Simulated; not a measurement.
Input (CCSDT(Q)/cc-pV(D+d)Z): A basis named .json is the Basis Set Exchange file of that set.

Input:
```yaml
crystal:
  periodic: [false, false, false]
  atoms:
    - {symbol: Si, position_ang: [-0.00000000, -0.00000000, -0.55379892]}
    - {symbol: O, position_ang: [0.00000000, 0.00000000, 0.96914810]}
basis:
  gaussian:
    orbitals: cc-pV_D+d_Z.json
total_charge: 1
magnetization: {spin_polarized: true, initial_magnetization: 1}
correlation: {method: ccsdt_q, electrons: outside_noble_gas}
```

Output:

```
WARN dft: RAYON_NUM_THREADS=1 ignored (pool sized by the plan → 1); use --threads N
Functional definition: HF
integrals: 0.02 GiB planned
658 factors; integrals over basis functions are off by at most 1.4e-7 eV
mean field: 0.08 GiB planned
mean field evaluation 1: about -9873.4344 eV, gradient 5.9e1 eV
mean field evaluation 2: about -9873.4362 eV, gradient 5.9e1 eV
mean field evaluation 4: about -9888.1325 eV, gradient 7.6e0 eV
mean field evaluation 8: about -9888.8460 eV, gradient 1.4e0 eV
mean field evaluation 16: about -9889.1090 eV, gradient 1.1e-2 eV
mean field evaluation 32: about -9889.6008 eV, gradient 5.4e-3 eV
mean field evaluation 64: about -9889.1090 eV, gradient 7.4e-6 eV
mean field evaluation 96: about -9889.1090 eV, gradient 3.4e-3 eV
mean field evaluation 128: about -9888.6368 eV, gradient 4.5e0 eV
mean field evaluation 160: about -9884.2752 eV, gradient 2.6e0 eV
mean field evaluation 192: about -9889.4211 eV, gradient 2.1e0 eV
mean field evaluation 224: about -9885.7599 eV, gradient 8.7e-3 eV
mean field evaluation 256: about -9884.2779 eV, gradient 1.3e1 eV
mean field evaluation 288: about -9889.5996 eV, gradient 1.6e-2 eV
mean field evaluation 320: about -9882.6439 eV, gradient 1.3e-1 eV
mean field evaluation 352: about -9885.7596 eV, gradient 1.3e-1 eV
mean field evaluation 384: about -9888.1715 eV, gradient 1.1e0 eV
mean field evaluation 416: about -9888.4925 eV, gradient 2.4e0 eV
mean field evaluation 448: about -9888.2294 eV, gradient 6.5e-1 eV
mean field evaluation 480: about -9883.1990 eV, gradient 6.6e0 eV
mean field evaluation 512: about -9887.6776 eV, gradient 3.4e0 eV
mean field evaluation 544: about -9888.1042 eV, gradient 1.0e0 eV
mean field evaluation 576: about -9881.1810 eV, gradient 1.8e0 eV
mean field evaluation 608: about -9884.3726 eV, gradient 2.8e-1 eV
mean field evaluation 640: about -9884.1332 eV, gradient 1.5e-3 eV
mean field evaluation 672: about -9883.9620 eV, gradient 2.9e-1 eV
mean field evaluation 704: about -9879.9376 eV, gradient 8.6e-3 eV
mean field evaluation 736: about -9889.2398 eV, gradient 8.0e0 eV
mean field evaluation 768: about -9885.7601 eV, gradient 5.1e-2 eV
mean field evaluation 800: about -9885.7599 eV, gradient 1.5e-3 eV
mean field evaluation 832: about -9889.0928 eV, gradient 4.7e-1 eV
mean field evaluation 864: about -9882.9507 eV, gradient 1.1e1 eV
mean field -9889.60076129 eV, -363.4361245652 hartree, gradient 4.3e-6 eV, S^2 0.785376; 13 other end points of the search recorded, 0 dependent functions left out
determinant -9889.60076129 eV, -363.4361245652 hartree, with singles and doubles -9895.56065834 eV, -363.6551467421 hartree
determinant -9889.59959359 eV, -363.4360816529 hartree, with singles and doubles -9895.55101328 eV, -363.6547922927 hartree
determinant -9889.10898495 eV, -363.4180521180 hartree, with singles and doubles -9895.91015086 eV, -363.6679903551 hartree
determinant -9889.60076129 eV, -363.4361245652 hartree, with singles and doubles -9895.55114733 eV, -363.6547972190 hartree
determinant -9889.59959359 eV, -363.4360816529 hartree, with singles and doubles -9895.55208663 eV, -363.6548317374 hartree
determinant -9889.10898495 eV, -363.4180521180 hartree, with singles and doubles -9895.92657257 eV, -363.6685938419 hartree
6 core orbitals not correlated
reference -9889.10898495 eV, -363.4180521180 hartree; 5, 4 occupied and 26, 27 virtual orbitals, 658 factors
second order -5.98913784 eV of doubles, -0.00000000 eV of singles
coupled cluster: 0.15 GiB planned
cycle   1  -6.12501042 eV  change   -1.4e-1 eV  update   1.3e-1
cycle   2  -6.56256518 eV  change   -4.4e-1 eV  update   7.3e-2
cycle   3  -6.94130920 eV  change   -3.8e-1 eV  update   5.3e-2
cycle   4  -7.01940327 eV  change   -7.8e-2 eV  update   3.5e-2
cycle   5  -7.09387898 eV  change   -7.4e-2 eV  update   2.6e-2
cycle   6  -7.15385635 eV  change   -6.0e-2 eV  update   1.3e-2
cycle   7  -7.16529711 eV  change   -1.1e-2 eV  update   6.3e-3
cycle   8  -7.15346896 eV  change    1.2e-2 eV  update   2.6e-3
cycle   9  -7.16102802 eV  change   -7.6e-3 eV  update   1.5e-3
cycle  10  -7.16017166 eV  change    8.6e-4 eV  update   8.4e-4
cycle  11  -7.16052904 eV  change   -3.6e-4 eV  update   4.7e-4
cycle  12  -7.16072003 eV  change   -1.9e-4 eV  update   2.7e-4
cycle  13  -7.16062761 eV  change    9.2e-5 eV  update   1.5e-4
cycle  14  -7.16061820 eV  change    9.4e-6 eV  update   9.9e-5
cycle  15  -7.16078986 eV  change   -1.7e-4 eV  update   6.1e-5
cycle  16  -7.16084215 eV  change   -5.2e-5 eV  update   3.3e-5
cycle  17  -7.16083872 eV  change    3.4e-6 eV  update   1.8e-5
cycle  18  -7.16081386 eV  change    2.5e-5 eV  update   1.0e-5
cycle  19  -7.16079661 eV  change    1.7e-5 eV  update   3.5e-6
cycle  20  -7.16079601 eV  change    6.0e-7 eV  update   1.6e-6
cycle  21  -7.16079547 eV  change    5.4e-7 eV  update   9.7e-7
cycle  22  -7.16079585 eV  change   -3.8e-7 eV  update   5.5e-7
cycle  23  -7.16079690 eV  change   -1.1e-6 eV  update   3.2e-7
cycle  24  -7.16079729 eV  change   -3.8e-7 eV  update   1.8e-7
coupled cluster: 0.15 GiB planned
perturbative correction -0.05892943 eV, -0.0021656168 hartree
Total energy: -9896.32871167 eV, -363.6833721812 hartree
```
